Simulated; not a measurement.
**C2H3FOS: inputs that go wrong**

Aim: try 3 inputs for C2H3FOS as typed, read how each ends, and find what has to change.

The runs use an electronic-structure code, Gaussian basis; the settings change from run to run.

### Step 1. The geometry

The structure was relaxed beforehand with PBE0-D4 in a triple-zeta def2 set.

8 atoms, charge 0, spin multiplicity 1.

Atoms are counted from 1 here; the program's logs count them from 0.

Bond lengths: F1–C2 1.353 Å, C2–S3 1.777 Å, C2–C4 1.452 Å, C2–O5 1.375 Å, S3–H6 1.344 Å, C4–O5 1.439 Å, C4–H7 1.086 Å, C4–H8 1.086 Å. Angles: F1–C2–S3 112.9°, F1–C2–C4 118.2°, F1–C2–O5 113.4°, S3–C2–C4 121.6°, S3–C2–O5 120.1°, C4–C2–O5 61.1°, C2–S3–H6 94.7°, C2–C4–O5 56.8°, C2–C4–H7 117.7°, C2–C4–H8 120.4°, O5–C4–H7 114.7°, O5–C4–H8 115.2°, H7–C4–H8 117.3°, C2–O5–C4 62.1°.

As a file:

| atom | x (Å) | y (Å) | z (Å) |
| --- | --- | --- | --- |
| F1 | -0.74035 | -0.45449 | -1.44519 |
| C2 | -0.20881 | 0.04243 | -0.30506 |
| S3 | -0.08261 | 1.81505 | -0.31591 |
| C4 | 0.73459 | -0.78236 | 0.42886 |
| O5 | -0.63775 | -0.61063 | 0.82610 |
| H6 | -1.41044 | 2.02055 | -0.35597 |
| H7 | 0.97000 | -1.76220 | 0.02490 |
| H8 | 1.46757 | -0.32546 | 1.08667 |

### Step 2. Input 1

File in.yaml:

```yaml
crystal:
  periodic: [false, false, false]
  atoms:
    - {symbol: Xx, position_ang: [-0.740350, -0.454490, -1.445194]}
    - {symbol: C, position_ang: [-0.208808, 0.042433, -0.305065]}
    - {symbol: S, position_ang: [-0.082609, 1.815053, -0.315911]}
    - {symbol: C, position_ang: [0.734589, -0.782365, 0.428862]}
    - {symbol: O, position_ang: [-0.637750, -0.610631, 0.826105]}
    - {symbol: H, position_ang: [-1.410438, 2.020555, -0.355969]}
    - {symbol: H, position_ang: [0.969995, -1.762199, 0.024904]}
    - {symbol: H, position_ang: [1.467572, -0.325456, 1.086668]}
basis:
  gaussian: {orbitals: aug-pcseg-2}
hamiltonian: {xc: {name: HF}}
correlation: {method: mp2, electrons: all}
output: {forces: true}
```

Launch:

```console
dft run in.yaml --threads 2 --pin off --events-out ev --progress --plain --max-ram 4352MiB
```

Output:

```text
Error: YAML parse error: error: line 4 column 16: `Xx` is not an element symbol (H … Og, case-exact)
 --> <input>:4:16
  |
2 |   periodic: [false, false, false]
3 |   atoms:
4 |     - {symbol: Xx, position_ang: [-0.740350, -0.454490, -1.445194]}
  |                ^ `Xx` is not an element symbol (H … Og, case-exact)
5 |     - {symbol: C, position_ang: [-0.208808, 0.042433, -0.305065]}
6 |     - {symbol: S, position_ang: [-0.082609, 1.815053, -0.315911]}
  |
```

Wall time 0.05 s (2 threads of Arm Neoverse V2, shared host).

What is wrong: The program refused the input. An element symbol is wrong. To mend it, correct the symbol.

### Step 3. Input 2

File in.yaml:

```yaml
crystal:
  periodic: [false, false, false]
  atoms:
    - {symbol: F, position_ang: [-0.740350, -0.454490, -1.445194]}
    - {symbol: C, position_ang: [-0.208808, 0.042433, -0.305065]}
    - {symbol: S, position_ang: [-0.082609, 1.815053, -0.315911]}
    - {symbol: C, position_ang: [0.734589, -0.782365, 0.428862]}
    - {symbol: O, position_ang: [-0.637750, -0.610631, 0.826105]}
    - {symbol: H, position_ang: [-1.410438, 2.020555, -0.355969]}
    - {symbol: H, position_ang: [0.969995, -1.762199, 0.024904]}
    - {symbol: H, position_ang: [1.467572, -0.325456, 1.086668]}
basis:
  gaussian: {orbitals: "6-31G*"}
hamiltonian: {xc: {name: HSE06}}
outputs: {forces: true}
output: {forces: true}
```

Same command.

Output:

```text
Error: YAML parse error: error: line 15 column 1: unknown field `outputs`, expected one of crystal, accuracy, basis, kpoints, hamiltonian, magnetization, projection, total_charge, correlation, batch, efield, external_charges, scf, relax, neb, saddle, md, ramp, phonons, dielectric, real_time, elastic, magnetic_configurations, gw, evaluate, workflow, output, checkpoint, execution
  --> <input>:15:1
   |
13 |   gaussian: {orbitals: "6-31G*"}
14 | hamiltonian: {xc: {name: HSE06}}
15 | outputs: {forces: true}
   | ^ unknown field `outputs`, expected one of crystal, accuracy, basis, kpoints, hamiltonian, magnetization, projection, total_charge, correlation, batch, efield, external_charges, scf, relax, neb, saddle, md, ramp, phonons, dielectric, real_time, elastic, magnetic_configurations, gw, evaluate, workflow, output, checkpoint, execution
16 | output: {forces: true}
   |
```

Wall time 0.05 s (2 threads of Arm Neoverse V2, shared host).

**Diagnosis.** Refused before any calculation. The input holds a key that doesn't belong there. 

### Step 4. Input 3

File in.yaml:

```yaml
crystal:
  periodic: [false, false, false]
  atoms:
    - {symbol: F, position_ang: [-0.740350, -0.454490, -1.445194]}
    - {symbol: C, position_ang: [-0.208808, 0.042433, -0.305065]}
    - {symbol: S, position_ang: [-0.082609, 1.815053, -0.315911]}
    - {symbol: C, position_ang: [0.734589, -0.782365, 0.428862]}
    - {symbol: O, position_ang: [-0.637750, -0.610631, 0.826105]}
    - {symbol: H, position_ang: [-1.410438, 2.020555, -0.355969]}
    - {symbol: H, position_ang: [0.969995, -1.762199, 0.024904]}
    - {symbol: H, position_ang: [1.467572, -0.325456, 1.086668]}
basis:
  gaussian: {orbitals: def2-SVPD}
magnetization: {spin_polarized: true, initial_magnetization: 2}
hamiltonian: {xc: {name: CCSD(T)}, dispersion: d3bj}
scf: {lower_state_search: full}
```

The command is unchanged.

Output:

```text
Error: YAML parse error: error: line 15 column 19: hamiltonian.xc: no functional is named "CCSD(T)"; the names, which are not case-sensitive, are SVWN5, SPW92, PBE, PBE0, PBEsol, revPBE, revPBE0, RPBE, rPW86-PBE, HSE06, wPBEh, LC-wPBE, HISS, HF, BLYP, B3LYP, B3LYP5, BHLYP, CAM-B3LYP, r2SCAN, r2SCANh, r2SCAN0, r2SCAN50, B97, wB97, wB97X, wB97X-V, B97M-V, wB97M-V, B2PLYP, B2GP-PLYP, PBE0-DH, PBE-QIDH
  --> <input>:15:19
   |
13 |   gaussian: {orbitals: def2-SVPD}
14 | magnetization: {spin_polarized: true, initial_magnetization: 2}
15 | hamiltonian: {xc: {name: CCSD(T)}, dispersion: d3bj}
   |                   ^ hamiltonian.xc: no functional is named "CCSD(T)"; the names, which are not case-sensitive, are SVWN5, SPW92, PBE, PBE0, PBEsol, revPBE, revPBE0, RPBE, rPW86-PBE, HSE06, wPBEh, LC-wPBE, HISS, HF, BLYP, B3LYP, B3LYP5, BHLYP, CAM-B3LYP, r2SCAN, r2SCANh, r2SCAN0, r2SCAN50, B97, wB97, wB97X, wB97X-V, B97M-V, wB97M-V, B2PLYP, B2GP-PLYP, PBE0-DH, PBE-QIDH
16 | scf: {lower_state_search: full}
   |
```

Run time: 0.05 s. Hardware: 2 threads of Arm Neoverse V2, shared host.

What is wrong: The program refused the input. The method's name isn't one that the program takes here. It also asks for charge 0 and multiplicity 3, another species or state than the molecule above. To mend it, set xc to hf, put the coupled-cluster method under correlation, and drop any dispersion key, and set charge and spin to those of the species named.

### Step 5. Summary

| input | level | ended | cause | time |
| --- | --- | --- | --- | --- |
| 1 | MP2/aug-pcseg-2 | refused | an element symbol is wrong | 0.05 s |
| 2 | HSE06/6-31G* | refused | the input holds a key that doesn't belong there | 0.05 s |
| 3 | CCSD(T)/def2-SVPD | refused | the method's name isn't one that the program takes here | 0.05 s |

In words: 3 refused. A refusal costs next to no computing time.
